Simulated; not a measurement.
System: rock-salt SrTe. Method: PBEsol (PAW).

Numerical settings: plane-wave cutoff 500 eV, 10×10×10 k mesh, Fermi–Dirac smearing 0.05 eV, scalar-relativistic PAW data made under PBE.

Cell (relaxed at this level):

SrTe is modelled in the cubic space group Fm-3m (No. 225), the rock salt structure, Pearson symbol cF8. Conventional cell: a = 6.6056 Å, b = 6.6056 Å, c = 6.6056 Å, α = 90.00°, β = 90.00°, γ = 90.00°. Sr on 4a is coordinated by 6 Te at 3.303 Å (octahedral). Te on 4b has 6 Sr at 3.303 Å (octahedral). (Neighbours: up to the widest gap in distance over summed covalent radii, below 1.35, at either atom; cation-cation and far metal-metal contacts left out.)
(The calculation used a cell of 2 atoms; values per cell refer to that cell.)

**Question.** What does this level give for the band gap?

**Answer.** 
* **band gap**: 1.57 eV (on the SCF k mesh)

Spin–orbit coupling is not included; with these elements it can move the gap by several tenths of an eV or more.

The computed numbers hold no vibrational or temperature effects.
